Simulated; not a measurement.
# C2Si: relaxing the atoms, harmonic vibrations and batch of displaced points

Aim: for C2Si, 3 runs in a chain (relaxing the atoms, harmonic vibrations and batch of displaced points).

Program: an electronic-structure code. Level of theory: DFT PBE0, Gaussian basis cc-pV(T+d)Z. These are calculated values, not measurements.

**1. Starting point**

Bond lengths: Si1–C2 1.837 Å, Si1–C3 1.837 Å, C2–C3 1.269 Å. Angles: Si1–C2–C3 69.8°, C2–Si1–C3 40.4°, Si1–C3–C2 69.8°.

Coordinates:

```xyz
3

Si    0.0000    0.0000    0.0000
C     0.6345    0.0000    1.7240
C    -0.6345    0.0000    1.7240
```

**2. Relaxing the atoms: C2Si**

Input file input.yaml:

```yaml
relax:
  f_tol: 0.0002
  max_steps: 200
crystal:
  periodic: [false, false, false]
  atoms:
    - { symbol: Si, position_ang: [0.0, 0.0, 0.0] }
    - { symbol: C, position_ang: [0.6345, 0.0, 1.724] }
    - { symbol: C, position_ang: [-0.6345, 0.0, 1.724] }
basis:
  gaussian: { orbitals: "cc-pV(T+d)Z.json" }
hamiltonian:
  xc: pbe0
accuracy: high
```

Command:

```console
dft run input.yaml --threads 4 --pin off --max-ram 14336MiB --backend cpu --events-out ev --progress --plain --runs-dir out
```

The program printed:

```text
Warning: RAYON_NUM_THREADS=4 ignored (pool sized by the plan → 4); use --threads N
The last accepted step is kept in <dir> (removed where the run ends without a failure and the disk answers)
Engine: dft, x86_64-unknown-linux-gnu
Functional definition: PBE0
  parameter a = 0.25
  parameter kappa = 0.804
  parameter beta = 0.06672455060314922
  exchange = (1 - a)*pbe_x(kappa = kappa, mu = beta*pi^2/3) + a*exact_x
  correlation = pbe_c(beta = beta)
1743 factors; integrals over basis functions are off by at most 2.1e-9 eV
mean field evaluation 1: about -9935.6824 eV, gradient 4.6e1 eV
mean field evaluation 2: about -9919.4605 eV, gradient 8.4e1 eV
mean field evaluation 4: about -9941.3342 eV, gradient 4.3e0 eV
mean field evaluation 8: about -9941.3830 eV, gradient 1.2e-2 eV
mean field evaluation 16: about -9941.3830 eV, gradient 5.0e-7 eV
mean field -9941.38301915 eV, -365.3390874424 hartree, gradient 1.7e-8 eV, S^2 0.000000; 0 other end points of the search recorded, 0 dependent functions left out
the calculation of the forces begins
reference -9941.38302081 eV, -365.3390875032 hartree; 13, 13 occupied and 86, 86 virtual orbitals, 1743 factors
relax step   1: F+E_penalty+E_count = -9941.38301915 eV  Δ(F+E_penalty+E_count) = +0.000e0 eV  max|allowed force component| = 4.303e-1 eV/Å  Δτ_max = 0.0000 Å  (32 SCF iters, accepted)
these checks for a lower state are left out or cut short: starts, cluster_reference, orbital_swaps, neighbouring_geometries, increment
1743 factors; integrals over basis functions are off by at most 2.1e-9 eV
mean field evaluation 32: about -9941.3842 eV, gradient 2.3e-8 eV
mean field -9941.38424113 eV, -365.3391323492 hartree, gradient 2.3e-8 eV, S^2 0.000000; 0 other end points of the search recorded, 0 dependent functions left out
the calculation of the forces begins
reference -9941.38424278 eV, -365.3391324100 hartree; 13, 13 occupied and 86, 86 virtual orbitals, 1743 factors
relax step   2: F+E_penalty+E_count = -9941.38424113 eV  Δ(F+E_penalty+E_count) = -1.222e-3 eV  max|allowed force component| = 7.835e-2 eV/Å  Δτ_max = 0.0024 Å  (40 SCF iters, accepted)
these checks for a lower state are left out or cut short: starts, cluster_reference, orbital_swaps, neighbouring_geometries, increment
1743 factors; integrals over basis functions are off by at most 2.1e-9 eV
mean field -9941.38428484 eV, -365.3391339556 hartree, gradient 1.9e-8 eV, S^2 0.000000; 0 other end points of the search recorded, 0 dependent functions left out
the calculation of the forces begins
reference -9941.38428650 eV, -365.3391340165 hartree; 13, 13 occupied and 86, 86 virtual orbitals, 1743 factors
relax step   3: F+E_penalty+E_count = -9941.38428484 eV  Δ(F+E_penalty+E_count) = -4.371e-5 eV  max|allowed force component| = 1.391e-2 eV/Å  Δτ_max = 0.0005 Å  (31 SCF iters, accepted)
these checks for a lower state are left out or cut short: starts, cluster_reference, orbital_swaps, neighbouring_geometries, increment
1743 factors; integrals over basis functions are off by at most 2.1e-9 eV
mean field -9941.38428792 eV, -365.3391340688 hartree, gradient 5.6e-8 eV, S^2 0.000000; 0 other end points of the search recorded, 0 dependent functions left out
the calculation of the forces begins
reference -9941.38428958 eV, -365.3391341296 hartree; 13, 13 occupied and 86, 86 virtual orbitals, 1743 factors
relax step   4: F+E_penalty+E_count = -9941.38428792 eV  Δ(F+E_penalty+E_count) = -3.079e-6 eV  max|allowed force component| = 6.674e-5 eV/Å  Δτ_max = 0.0003 Å  (26 SCF iters, accepted)
1743 factors; integrals over basis functions are off by at most 2.1e-9 eV
mean field evaluation 64: about -9941.3843 eV, gradient 4.0e-5 eV
mean field -9941.38428792 eV, -365.3391340688 hartree, gradient 5.6e-8 eV, S^2 0.000000; 1 other end points of the search recorded, 0 dependent functions left out
the calculation of the forces begins
reference -9941.38428958 eV, -365.3391341296 hartree; 13, 13 occupied and 86, 86 virtual orbitals, 1743 factors
Total energy: -9941.38428958 eV, -365.3391341296 hartree
Atom 0 at    -0.000000    -0.000000    -0.000263 Å, force    -0.000000    -0.000000     0.000067 eV/Å
Atom 1 at     0.631576    -0.000000     1.724131 Å, force     0.000002     0.000000    -0.000033 eV/Å
Atom 2 at    -0.631576     0.000000     1.724131 Å, force    -0.000002    -0.000000    -0.000033 eV/Å
Dipole moment:     0.000000     0.000000    -0.482681 e Å
```

Run time: 5.4 s. Hardware: 4 threads of Intel Xeon 6975P-C (Granite Rapids), shared host; peak memory 0.27 GiB.

Step by step:

| step | energy from step 1 (eV) | largest force component (eV/Å) |
| --- | --- | --- |
| 1 | 0.0000 | 0.4303 |
| 2 | -0.0012 | 0.0784 |
| 3 | -0.0013 | 0.0139 |
| 4 | -0.0013 | 0.0001 |

Step 1 is the start.

Before: Bond lengths: Si1–C2 1.837 Å, Si1–C3 1.837 Å, C2–C3 1.269 Å. Angles: Si1–C2–C3 69.8°, C2–Si1–C3 40.4°, Si1–C3–C2 69.8°.

After: Bond lengths: Si1–C2 1.836 Å, Si1–C3 1.836 Å, C2–C3 1.263 Å. Angles: Si1–C2–C3 69.9°, C2–Si1–C3 40.2°, Si1–C3–C2 69.9°.

**3. Harmonic vibrations**

It takes the final geometry of step 2.

Input file input.yaml:

```yaml
crystal:
  periodic: [false, false, false]
  atoms:
    - { symbol: Si, position_ang: [0.0, 0.0, -0.00026277] }
    - { symbol: C, position_ang: [0.63157555, 0.0, 1.72413139] }
    - { symbol: C, position_ang: [-0.63157555, 0.0, 1.72413139] }
basis:
  gaussian: { orbitals: "cc-pV(T+d)Z.json" }
hamiltonian:
  xc: pbe0
accuracy: high
phonons: {}
```

Command:

```console
dft run input.yaml --threads 4 --pin off --max-ram 14336MiB --backend cpu --events-out ev --progress --plain --runs-dir out
```

The program printed:

```text
Warning: RAYON_NUM_THREADS=4 ignored (pool sized by the plan → 4); use --threads N
Engine: dft, x86_64-unknown-linux-gnu
Functional definition: PBE0
  parameter a = 0.25
  parameter kappa = 0.804
  parameter beta = 0.06672455060314922
  exchange = (1 - a)*pbe_x(kappa = kappa, mu = beta*pi^2/3) + a*exact_x
  correlation = pbe_c(beta = beta)
1742 factors; integrals over basis functions are off by at most 2.2e-9 eV
mean field evaluation 1: about -9935.5893 eV, gradient 4.7e1 eV
mean field evaluation 2: about -9918.8652 eV, gradient 8.5e1 eV
mean field evaluation 4: about -9941.3344 eV, gradient 4.4e0 eV
mean field evaluation 8: about -9941.3843 eV, gradient 1.2e-2 eV
mean field evaluation 16: about -9941.3843 eV, gradient 5.0e-7 eV
mean field -9941.38428792 eV, -365.3391340688 hartree, gradient 1.6e-8 eV, S^2 0.000000; 0 other end points of the search recorded, 0 dependent functions left out
the calculation of the forces begins
reference -9941.38428958 eV, -365.3391341296 hartree; 13, 13 occupied and 86, 86 virtual orbitals, 1742 factors
these checks for a lower state are left out or cut short: stability, starts, cluster_reference, orbital_swaps, neighbouring_geometries, increment
1742 factors; integrals over basis functions are off by at most 2.2e-9 eV
mean field -9941.38425451 eV, -365.3391328408 hartree, gradient 1.5e-8 eV, S^2 0.000000; 0 other end points of the search recorded, 0 dependent functions left out
the calculation of the forces begins
reference -9941.38425616 eV, -365.3391329016 hartree; 13, 13 occupied and 86, 86 virtual orbitals, 1742 factors
these checks for a lower state are left out or cut short: stability, starts, cluster_reference, orbital_swaps, neighbouring_geometries, increment
1742 factors; integrals over basis functions are off by at most 2.2e-9 eV
mean field evaluation 32: about -9941.3846 eV, gradient 9.7e-2 eV
mean field -9941.38425440 eV, -365.3391328368 hartree, gradient 1.6e-8 eV, S^2 0.000000; 0 other end points of the search recorded, 0 dependent functions left out
the calculation of the forces begins
reference -9941.38425605 eV, -365.3391328976 hartree; 13, 13 occupied and 86, 86 virtual orbitals, 1742 factors
these checks for a lower state are left out or cut short: stability, starts, cluster_reference, orbital_swaps, neighbouring_geometries, increment
1742 factors; integrals over basis functions are off by at most 2.2e-9 eV
mean field -9941.38405495 eV, -365.3391255071 hartree, gradient 2.5e-8 eV, S^2 0.000000; 0 other end points of the search recorded, 0 dependent functions left out
the calculation of the forces begins
reference -9941.38405660 eV, -365.3391255679 hartree; 13, 13 occupied and 86, 86 virtual orbitals, 1742 factors
these checks for a lower state are left out or cut short: stability, starts, cluster_reference, orbital_swaps, neighbouring_geometries, increment
1742 factors; integrals over basis functions are off by at most 2.2e-9 eV
mean field -9941.38405258 eV, -365.3391254200 hartree, gradient 2.2e-8 eV, S^2 0.000000; 0 other end points of the search recorded, 0 dependent functions left out
the calculation of the forces begins
reference -9941.38405423 eV, -365.3391254808 hartree; 13, 13 occupied and 86, 86 virtual orbitals, 1742 factors
these checks for a lower state are left out or cut short: stability, starts, cluster_reference, orbital_swaps, neighbouring_geometries, increment
1742 factors; integrals over basis functions are off by at most 2.2e-9 eV
mean field evaluation 64: about -9941.3843 eV, gradient 1.9e-7 eV
mean field -9941.38427449 eV, -365.3391335754 hartree, gradient 2.0e-8 eV, S^2 0.000000; 0 other end points of the search recorded, 0 dependent functions left out
the calculation of the forces begins
reference -9941.38427615 eV, -365.3391336362 hartree; 13, 13 occupied and 86, 86 virtual orbitals, 1742 factors
these checks for a lower state are left out or cut short: stability, starts, cluster_reference, orbital_swaps, neighbouring_geometries, increment
1742 factors; integrals over basis functions are off by at most 2.2e-9 eV
mean field -9941.38427449 eV, -365.3391335753 hartree, gradient 2.3e-8 eV, S^2 0.000000; 0 other end points of the search recorded, 0 dependent functions left out
the calculation of the forces begins
reference -9941.38427615 eV, -365.3391336362 hartree; 13, 13 occupied and 86, 86 virtual orbitals, 1742 factors
Total energy: -9941.38428958 eV, -365.3391341296 hartree
Atom 0 at     0.000000     0.000000    -0.000263 Å, force    -0.000000    -0.000000     0.000067 eV/Å
Atom 1 at     0.631576     0.000000     1.724131 Å, force     0.000002     0.000000    -0.000033 eV/Å
Atom 2 at    -0.631576     0.000000     1.724131 Å, force    -0.000002    -0.000000    -0.000033 eV/Å
Dipole moment:     0.000000     0.000000    -0.482681 e Å
Vibrations: 191.27 816.98 1840.96 cm⁻¹, zero-point energy 0.176628 eV
```

Wall time 6.5 s (4 threads of Intel Xeon 6975P-C (Granite Rapids), shared host); peak memory 0.27 GiB.

Harmonic frequencies from the force constants, with rigid motions projected out (i: imaginary):

```csv
mode,cm⁻¹
1,191
2,818
3,1842
```

**4. Batch of displaced points**

It takes final geometries of earlier steps.

Input file input.yaml:

```yaml
basis:
  gaussian: { orbitals: "cc-pV(T+d)Z.json" }
hamiltonian:
  xc: pbe0
accuracy: high
batch:
  members: [po.yaml, p0_1.yaml, p0_m1.yaml, p0_2.yaml, p0_m2.yaml, p1_1.yaml, ...]
output:
  forces: true
scf:
  lower_state_search: "off"
# p0_1.yaml, one of 25 members:
crystal:
  periodic: [false, false, false]
  atoms:
    - { symbol: Si, position_ang: [0.00602113, 0.0, -0.00026277] }
    - { symbol: C, position_ang: [0.62455668, 0.0, 1.70496774] }
    - { symbol: C, position_ang: [-0.63859442, 0.0, 1.74329504] }
```

The program printed:

```text
Warning: RAYON_NUM_THREADS=4 ignored (pool sized by the plan → 4); use --threads N
Engine: dft, x86_64-unknown-linux-gnu
Functional definition: PBE0
  parameter a = 0.25
  parameter kappa = 0.804
  parameter beta = 0.06672455060314922
  exchange = (1 - a)*pbe_x(kappa = kappa, mu = beta*pi^2/3) + a*exact_x
  correlation = pbe_c(beta = beta)
  parameter a = 0.25
  parameter kappa = 0.804
  parameter beta = 0.06672455060314922
  exchange = (1 - a)*pbe_x(kappa = kappa, mu = beta*pi^2/3) + a*exact_x
  correlation = pbe_c(beta = beta)
  parameter a = 0.25
  parameter kappa = 0.804
  parameter beta = 0.06672455060314922
  exchange = (1 - a)*pbe_x(kappa = kappa, mu = beta*pi^2/3) + a*exact_x
  correlation = pbe_c(beta = beta)
  parameter a = 0.25
  parameter kappa = 0.804
  parameter beta = 0.06672455060314922
  exchange = (1 - a)*pbe_x(kappa = kappa, mu = beta*pi^2/3) + a*exact_x
  correlation = pbe_c(beta = beta)
  parameter a = 0.25
  parameter kappa = 0.804
  parameter beta = 0.06672455060314922
  exchange = (1 - a)*pbe_x(kappa = kappa, mu = beta*pi^2/3) + a*exact_x
  correlation = pbe_c(beta = beta)
  parameter a = 0.25
  parameter kappa = 0.804
  parameter beta = 0.06672455060314922
  exchange = (1 - a)*pbe_x(kappa = kappa, mu = beta*pi^2/3) + a*exact_x
  correlation = pbe_c(beta = beta)
  parameter a = 0.25
  parameter kappa = 0.804
  parameter beta = 0.06672455060314922
  exchange = (1 - a)*pbe_x(kappa = kappa, mu = beta*pi^2/3) + a*exact_x
  correlation = pbe_c(beta = beta)
  parameter a = 0.25
  parameter kappa = 0.804
  parameter beta = 0.06672455060314922
  exchange = (1 - a)*pbe_x(kappa = kappa, mu = beta*pi^2/3) + a*exact_x
  correlation = pbe_c(beta = beta)
  parameter a = 0.25
  parameter kappa = 0.804
  parameter beta = 0.06672455060314922
  exchange = (1 - a)*pbe_x(kappa = kappa, mu = beta*pi^2/3) + a*exact_x
  correlation = pbe_c(beta = beta)
  parameter a = 0.25
  parameter kappa = 0.804
  parameter beta = 0.06672455060314922
  exchange = (1 - a)*pbe_x(kappa = kappa, mu = beta*pi^2/3) + a*exact_x
  correlation = pbe_c(beta = beta)
  parameter a = 0.25
  parameter kappa = 0.804
  parameter beta = 0.06672455060314922
  exchange = (1 - a)*pbe_x(kappa = kappa, mu = beta*pi^2/3) + a*exact_x
  correlation = pbe_c(beta = beta)
  parameter a = 0.25
  parameter kappa = 0.804
  parameter beta = 0.06672455060314922
  exchange = (1 - a)*pbe_x(kappa = kappa, mu = beta*pi^2/3) + a*exact_x
  correlation = pbe_c(beta = beta)
  parameter a = 0.25
  parameter kappa = 0.804
  parameter beta = 0.06672455060314922
  exchange = (1 - a)*pbe_x(kappa = kappa, mu = beta*pi^2/3) + a*exact_x
  correlation = pbe_c(beta = beta)
  parameter a = 0.25
  parameter kappa = 0.804
  parameter beta = 0.06672455060314922
  exchange = (1 - a)*pbe_x(kappa = kappa, mu = beta*pi^2/3) + a*exact_x
  correlation = pbe_c(beta = beta)
  parameter a = 0.25
  parameter kappa = 0.804
  parameter beta = 0.06672455060314922
  exchange = (1 - a)*pbe_x(kappa = kappa, mu = beta*pi^2/3) + a*exact_x
  correlation = pbe_c(beta = beta)
  parameter a = 0.25
  parameter kappa = 0.804
  parameter beta = 0.06672455060314922
  exchange = (1 - a)*pbe_x(kappa = kappa, mu = beta*pi^2/3) + a*exact_x
  correlation = pbe_c(beta = beta)
  parameter a = 0.25
  parameter kappa = 0.804
  parameter beta = 0.06672455060314922
  exchange = (1 - a)*pbe_x(kappa = kappa, mu = beta*pi^2/3) + a*exact_x
  correlation = pbe_c(beta = beta)
  parameter a = 0.25
  parameter kappa = 0.804
  parameter beta = 0.06672455060314922
  exchange = (1 - a)*pbe_x(kappa = kappa, mu = beta*pi^2/3) + a*exact_x
  correlation = pbe_c(beta = beta)
  parameter a = 0.25
  parameter kappa = 0.804
  parameter beta = 0.06672455060314922
  exchange = (1 - a)*pbe_x(kappa = kappa, mu = beta*pi^2/3) + a*exact_x
  correlation = pbe_c(beta = beta)
  parameter a = 0.25
  parameter kappa = 0.804
  parameter beta = 0.06672455060314922
  exchange = (1 - a)*pbe_x(kappa = kappa, mu = beta*pi^2/3) + a*exact_x
  correlation = pbe_c(beta = beta)
  parameter a = 0.25
  parameter kappa = 0.804
  parameter beta = 0.06672455060314922
  exchange = (1 - a)*pbe_x(kappa = kappa, mu = beta*pi^2/3) + a*exact_x
  correlation = pbe_c(beta = beta)
  parameter a = 0.25
  parameter kappa = 0.804
  parameter beta = 0.06672455060314922
  exchange = (1 - a)*pbe_x(kappa = kappa, mu = beta*pi^2/3) + a*exact_x
  correlation = pbe_c(beta = beta)
  parameter a = 0.25
  parameter kappa = 0.804
  parameter beta = 0.06672455060314922
  exchange = (1 - a)*pbe_x(kappa = kappa, mu = beta*pi^2/3) + a*exact_x
  correlation = pbe_c(beta = beta)
  parameter a = 0.25
  parameter kappa = 0.804
  parameter beta = 0.06672455060314922
  exchange = (1 - a)*pbe_x(kappa = kappa, mu = beta*pi^2/3) + a*exact_x
  correlation = pbe_c(beta = beta)
  parameter a = 0.25
  parameter kappa = 0.804
  parameter beta = 0.06672455060314922
  exchange = (1 - a)*pbe_x(kappa = kappa, mu = beta*pi^2/3) + a*exact_x
  correlation = pbe_c(beta = beta)
Member 2: Total energy: -9941.38352114 eV, -365.3391058900 hartree
Member 2: Atom 0 at    -0.006021     0.000000    -0.000263 Å, force     0.023546    -0.000000    -0.040961 eV/Å
Member 2: Atom 1 at     0.638594     0.000000     1.743295 Å, force    -0.042609    -0.000000    -0.013022 eV/Å
Member 2: Atom 2 at    -0.624557     0.000000     1.704968 Å, force     0.019063     0.000000     0.053983 eV/Å
Member 2: Dipole moment:    -0.032691     0.000000    -0.483026 e Å
Member 2: Checks for a lower state left out: stability, starts, cluster_reference, orbital_swaps, neighbouring_geometries, increment
Member 3: Total energy: -9941.38088992 eV, -365.3390091947 hartree
Member 3: Atom 0 at     0.012042     0.000000    -0.000263 Å, force    -0.052315     0.000000    -0.164548 eV/Å
Member 3: Atom 1 at     0.617538     0.000000     1.685804 Å, force    -0.096392     0.000000     0.164527 eV/Å
Member 3: Atom 2 at    -0.645613     0.000000     1.762459 Å, force     0.148708    -0.000000     0.000021 eV/Å
Member 3: Dipole moment:     0.064575    -0.000000    -0.483980 e Å
Member 3: Checks for a lower state left out: stability, starts, cluster_reference, orbital_swaps, neighbouring_geometries, increment
Member 0: Total energy: -9941.38428958 eV, -365.3391341296 hartree
Member 0: Atom 0 at     0.000000     0.000000    -0.000263 Å, force    -0.000000    -0.000000     0.000067 eV/Å
Member 0: Atom 1 at     0.631576     0.000000     1.724131 Å, force     0.000002     0.000000    -0.000033 eV/Å
Member 0: Atom 2 at    -0.631576     0.000000     1.724131 Å, force    -0.000002    -0.000000    -0.000033 eV/Å
Member 0: Dipole moment:    -0.000000     0.000000    -0.482681 e Å
Member 0: Checks for a lower state left out: stability, starts, cluster_reference, orbital_swaps, neighbouring_geometries, increment
Member 1: Total energy: -9941.38352114 eV, -365.3391058900 hartree
Member 1: Atom 0 at     0.006021     0.000000    -0.000263 Å, force    -0.023546    -0.000000    -0.040961 eV/Å
Member 1: Atom 1 at     0.624557     0.000000     1.704968 Å, force    -0.019063     0.000000     0.053983 eV/Å
Member 1: Atom 2 at    -0.638594     0.000000     1.743295 Å, force     0.042609    -0.000000    -0.013022 eV/Å
Member 1: Dipole moment:     0.032691    -0.000000    -0.483026 e Å
Member 1: Checks for a lower state left out: stability, starts, cluster_reference, orbital_swaps, neighbouring_geometries, increment
Member 4: Total energy: -9941.38088992 eV, -365.3390091947 hartree
Member 4: Atom 0 at    -0.012042     0.000000    -0.000263 Å, force     0.052315    -0.000000    -0.164548 eV/Å
Member 4: Atom 1 at     0.645613     0.000000     1.762459 Å, force    -0.148708    -0.000000     0.000021 eV/Å
Member 4: Atom 2 at    -0.617538     0.000000     1.685804 Å, force     0.096392    -0.000000     0.164527 eV/Å
Member 4: Dipole moment:    -0.064575    -0.000000    -0.483980 e Å
Member 4: Checks for a lower state left out: stability, starts, cluster_reference, orbital_swaps, neighbouring_geometries, increment
Member 6: Total energy: -9941.38105760 eV, -365.3390153565 hartree
Member 6: Atom 0 at     0.000000     0.000000     0.006258 Å, force     0.000000    -0.000000    -0.462350 eV/Å
Member 6: Atom 1 at     0.631521     0.000000     1.716530 Å, force     0.003517    -0.000000     0.231175 eV/Å
Member 6: Atom 2 at    -0.631521     0.000000     1.716530 Å, force    -0.003517     0.000000     0.231175 eV/Å
Member 6: Dipole moment:    -0.000000     0.000000    -0.462141 e Å
Member 6: Checks for a lower state left out: stability, starts, cluster_reference, orbital_swaps, neighbouring_geometries, increment
Member 7: Total energy: -9941.37210427 eV, -365.3386863281 hartree
Member 7: Atom 0 at     0.000000     0.000000    -0.013304 Å, force     0.000000    -0.000000     0.845821 eV/Å
Member 7: Atom 1 at     0.631684     0.000000     1.739334 Å, force     0.003876    -0.000000    -0.422911 eV/Å
Member 7: Atom 2 at    -0.631684     0.000000     1.739334 Å, force    -0.003876     0.000000    -0.422911 eV/Å
Member 7: Dipole moment:     0.000000     0.000000    -0.523580 e Å
Member 7: Checks for a lower state left out: stability, starts, cluster_reference, orbital_swaps, neighbouring_geometries, increment
Member 5: Total energy: -9941.38118198 eV, -365.3390199276 hartree
Member 5: Atom 0 at     0.000000     0.000000    -0.006783 Å, force     0.000000    -0.000000     0.435685 eV/Å
Member 5: Atom 1 at     0.631630     0.000000     1.731733 Å, force     0.000214    -0.000000    -0.217843 eV/Å
Member 5: Atom 2 at    -0.631630     0.000000     1.731733 Å, force    -0.000214     0.000000    -0.217843 eV/Å
Member 5: Dipole moment:    -0.000000    -0.000000    -0.503163 e Å
Member 5: Checks for a lower state left out: stability, starts, cluster_reference, orbital_swaps, neighbouring_geometries, increment
Member 8: Total energy: -9941.37109748 eV, -365.3386493291 hartree
```

[end of part 1 of 2]
